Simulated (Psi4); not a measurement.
# HNO2 (SMILES O=NO): HF/4ZaPa-NR (density fitting, sweep point 3)

Aim: the vertical ionisation energy of HNO2 at HF/4ZaPa-NR (density fitting, sweep point 3), from 2 runs. 

The results are computed with Psi4 1.11.

### 1 The system as given

The species is HNO2 (4 atoms), meant as a singlet with charge 0. SMILES: `O=NO`. The shape is that of a GFN2-xTB optimisation.

Bond lengths: O1–N2 1.181 Å, N2–O3 1.392 Å, O3–H4 0.968 Å. Angles: O1–N2–O3 113.7°, N2–O3–H4 106.9°.

### 2 The energy at HF/4ZaPa-NR (density fitting, sweep point 3)

hno2.dat

```
memory 1.6 GB

molecule {
  0 1
  O      0.424700     0.045690     1.471310
  N      0.319310    -0.411420     0.387280
  O     -0.357270     0.415910    -0.505360
  H     -0.386730    -0.050180    -1.353230
  symmetry c1
}

set basis 4ZaPa-NR
set reference rhf
set puream true
set scf_type df

E, wfn = energy("scf", return_wfn=True)
```

The run is started by

```
$ psi4 hno2.dat hno2.out -n 1
```

hno2.out:

```text
[...]
  Running in c1 symmetry.
[...]
  Nuclear repulsion =   69.815417064955625
[...]
  Multiplicity = 1
[...]
  Nalpha       = 12
  Nbeta        = 12
[...]
    Number of basis functions: 256
[...]
   @DF-RHF iter   1:  -204.64780059442666   -7.49393e-01   1.92016e-03 ADIIS/DIIS
[...]
   @DF-RHF iter   9:  -204.74068852137307   -1.39220e-07   4.04325e-07 DIIS
[...]
    Orbital Energies [Eh]
    ---------------------
    Doubly Occupied:
       1A    -20.655142     2A    -20.644676     3A    -15.791827
       4A     -1.597781     5A     -1.412996     6A     -0.952890
       7A     -0.790548     8A     -0.730590     9A     -0.684071
      10A     -0.621440    11A     -0.529004    12A     -0.457737
[...]
  @DF-RHF Final Energy:  -204.74068852137307
   => Energetics <=
    Nuclear Repulsion Energy =             69.8154170649556249
    One-Electron Energy =                -419.3748406066461030
    Two-Electron Energy =                 144.8187350203174049
    Total Energy =                       -204.7406885213730732
[...]
 Multipole Moments:
 ------------------------------------------------------------------------------------
     Multipole            Electronic (a.u.)      Nuclear  (a.u.)        Total (a.u.)
 ------------------------------------------------------------------------------------
 L = 1.  Multiply by 2.5417464519 to convert [e a0] to [Debye]
 Dipole X            :          0.3625976           -0.4668098           -0.1042122
 Dipole Y            :         -0.2759351           -0.0751991           -0.3511341
 Dipole Z            :          0.7482810           -1.6570138           -0.9087329
 Magnitude           :                                                    0.9797708
[...]
```

It took 4.5 s on 1 thread of Intel Xeon 6975P-C (Granite Rapids), shared host; peak memory 0.73 GiB.

### 3 The doublet cation at the same level

hno2.dat

```
memory 1600 mb

molecule {
  1 2
  O      0.424700     0.045690     1.471310
  N      0.319310    -0.411420     0.387280
  O     -0.357270     0.415910    -0.505360
  H     -0.386730    -0.050180    -1.353230
  units angstrom
  symmetry c1
}

set basis 4ZaPa-NR
set reference uhf
set puream true
set scf_type df
set maxiter 150

E, wfn = energy("scf", return_wfn=True)
print_variables()
```

The run is started by

```
$ psi4 -i hno2.dat -o hno2.out -n 1
```

hno2.out:

```text
[...]
  Running in c1 symmetry.
[...]
  Nuclear repulsion =   69.815417064955625
[...]
  Multiplicity = 2
[...]
  Nalpha       = 12
  Nbeta        = 11
[...]
    Number of basis functions: 256
[...]
   @DF-UHF iter   1:  -204.16470883422738   -2.66301e-01   2.39684e-03 DIIS/ADIIS
[...]
   @DF-UHF iter  19:  -204.36320677954674   -5.88859e-07   4.20054e-07 DIIS
[...]
   @S^2 Observed:                8.609380821E-01
[...]
    Orbital Energies [Eh]
    ---------------------
    Alpha Occupied:
       1A    -21.130925     2A    -20.994780     3A    -16.157612
       4A     -2.018942     5A     -1.772977     6A     -1.333100
       7A     -1.196064     8A     -1.114802     9A     -1.083485
      10A     -1.009974    11A     -0.885399    12A     -0.864198
    Alpha Virtual:
      13A     -0.245388    14A     -0.127212    15A     -0.090612
      16A     -0.082549    17A     -0.082294    18A     -0.052949
      19A     -0.029634    20A     -0.007477    21A      0.003591
      22A      0.007340    23A      0.011001    24A      0.014452
      25A      0.020480    26A      0.046306    27A      0.053886
[...]
  @DF-UHF Final Energy:  -204.36320677954674
   => Energetics <=
    Nuclear Repulsion Energy =             69.8154170649556249
    One-Electron Energy =                -410.6893347166352441
    Two-Electron Energy =                 136.5107108721328757
    Total Energy =                       -204.3632067795467435
  UHF NO Occupations:
  HONO-2 :   10  A 1.9824231
  HONO-1 :   11  A 1.9652156
[...]
 Multipole Moments:
 ------------------------------------------------------------------------------------
     Multipole            Electronic (a.u.)      Nuclear  (a.u.)        Total (a.u.)
 ------------------------------------------------------------------------------------
 L = 1.  Multiply by 2.5417464519 to convert [e a0] to [Debye]
 Dipole X            :          0.4709521           -0.4668098            0.0041423
 Dipole Y            :         -0.3360737           -0.0751991           -0.4112727
 Dipole Z            :          1.0079670           -1.6570138           -0.6490468
 Magnitude           :                                                    0.7683906
[...]
```

Run time: 7.8 s. Hardware: 1 thread of Intel Xeon 6975P-C (Granite Rapids), shared host; peak memory 0.73 GiB.

### 4 What came out

Level: HF/4ZaPa-NR (density fitting, sweep point 3).

| quantity | value |
| --- | --- |
| singlet HNO2: total energy | -204.74069 Eh |
| singlet HNO2: dipole moment | 2.49 D |
| singlet HNO2: HOMO energy | -12.46 eV |
| singlet HNO2: LUMO energy | 0.35 eV |
| singlet HNO2: HOMO–LUMO gap | 12.80 eV |
| doublet cation: total energy | -204.36321 Eh |
| doublet cation: HOMO energy (highest over α and β) | -23.38 eV |
| doublet cation: LUMO energy (lowest over α and β) | -8.08 eV |
| doublet cation: ⟨S²⟩ | 0.861 |
| vertical ionisation energy (to the doublet cation) | 10.272 eV |

**Reading.** The vertical ionisation energy comes to 10.27 eV (237 kcal/mol). −ε(HOMO) before ionisation, 12.46 eV, is 2.18 eV above this ionisation energy. ⟨S²⟩ (doublet cation) is 0.86 where a pure doublet has 0.75: the reference is spin-contaminated.
